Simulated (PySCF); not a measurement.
Stepwise substitution at one centre (B Cl-CH3). Gas-phase values, no solvent. Strings in code marks are SMILES.

Calculation: PBE0-D4/def2-TZVP run with PySCF. Excitations are Tamm–Dancoff values on a coarser integration grid. The basis has no diffuse functions, so Rydberg states are missing or too high.

```tsv
species	S1 excitation (TDA) (eV)	dipole moment (D)	HOMO (eV)	T1 excitation (TDA) (eV)
0 of 3 Cl replaced by CH3 (`ClB(Cl)Cl`)	5.72	0.00	-9.09	5.52
1 of 3 Cl replaced by CH3 (`CB(Cl)Cl`)	6.03	___	-8.94	5.76
2 of 3 Cl replaced by CH3 (`CB(C)Cl`)	___	___	-8.28	5.46
3 of 3 Cl replaced by CH3	___	0.04	-8.49	5.92
```

Question: What belongs in the gaps?

Answer: 
- 1 of 3 Cl replaced by CH3 (`CB(Cl)Cl`), dipole moment (D): 1.43
- 2 of 3 Cl replaced by CH3 (`CB(C)Cl`), S1 excitation (TDA) (eV): 5.84
- 2 of 3 Cl replaced by CH3 (`CB(C)Cl`), dipole moment (D): 1.60
- 3 of 3 Cl replaced by CH3, S1 excitation (TDA) (eV): 6.53
